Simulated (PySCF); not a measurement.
HCl, triplet, at the geometry of the source list (a higher spin typed on purpose: for a closed-shell molecule this is an excited state). Base run: BLYP/def2-SVP run with PySCF.

Geometry (Å):
```xyz
2

Cl     0.6381     0.0000     0.0000
H     -0.6381     0.0000     0.0000
```
Charge 0, spin multiplicity 3.
Orbitals are unrestricted.
All else is at PySCF's defaults.
Base energy -460.36605 Eh.

Variants of this job, named by their change:

```json
[
 {"change": "base", "ΔE vs base (µEh)": "0.0", "grid points": "28688", "electrons on the grid": "18.00000"},
 {"change": "grids.prune = off", "ΔE vs base (µEh)": "-0.1", "grid points": "49824", "electrons on the grid": "18.00000"},
 {"change": "grids.level = 7", "ΔE vs base (µEh)": "-0.1", "grid points": "135520", "electrons on the grid": "18.00000"},
 {"change": "grids.radi_method = mura_knowles", "ΔE vs base (µEh)": "-0.1", "grid points": "27176", "electrons on the grid": "18.00000"},
 {"change": "grids.level = 5", "ΔE vs base (µEh)": "-0.1", "grid points": "66592", "electrons on the grid": "18.00000"},
 {"change": "small_rho_cutoff = 0", "ΔE vs base (µEh)": "0.0", "grid points": "28688", "electrons on the grid": "18.00000"},
 {"change": "grids.atom_grid = (75, 302)", "ΔE vs base (µEh)": "0.0", "grid points": "28488", "electrons on the grid": "18.00000"},
 {"change": "grids.atom_grid = (150, 974)", "ΔE vs base (µEh)": "-0.1", "grid points": "157080", "electrons on the grid": "18.00000"},
 {"change": "grids.prune = dft.gen_grid.treutler_prune", "ΔE vs base (µEh)": "-0.2", "grid points": "26648", "electrons on the grid": "18.00000"},
 {"change": "grids.atom_grid = (50, 194)", "ΔE vs base (µEh)": "-10.8", "grid points": "12992", "electrons on the grid": "18.00000"},
 {"change": "grids.level = 2", "ΔE vs base (µEh)": "-0.3", "grid points": "17120", "electrons on the grid": "18.00000"}
]
```

Open shells are given as the SCF converged; they aren't shown to be the lowest states, and a large step between rows can be another state.
